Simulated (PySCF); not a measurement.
**Vertical ionisation energy: calculation against experiment**

These are calculated values, ωB97X-D3(BJ)/ma-def2-TZVP in PySCF (grid level 2) at geometries from PBE0-D3(BJ)/ma-def2-SVP.

| molecule | computed / eV | measured / eV | difference |
| --- | --- | --- | --- |
| `C1CS1` (C2H4S) | 9.09 | 9.05 | 0.04 |
| `C=CC1CCC1` (C6H10) | 9.42 | 9.44 | -0.02 |
| `[SiH3][SiH2][SiH3]` (H8Si3) | 10.06 | 9.87 | 0.19 |
| fumaronitrile, `N#C/C=C/C#N` (C4H2N2) | 11.14 | 11.30 | -0.16 |
| hydroperoxo, `[O]O` (HO2•, doublet) | 11.58 | 11.54 | 0.04 |

Measured values: NIST Chemistry WebBook, evaluated or the median of agreeing entries (photoelectron band maxima). Mean signed difference 0.02 eV, mean absolute 0.09 eV, over these rows.

Task: What do calculation and experiment give for acetylene, `C#C` (C2H2)?

Result: Computed 11.31 eV, measured 11.46 eV.

Timing: 6 timed runs behind this (inputs of 3 to 16 atoms) took 26 s to 68 min of wall time each (median 13 min), on one thread of various Arm Neoverse processors. The hosts were shared with other jobs, which can slow a run.
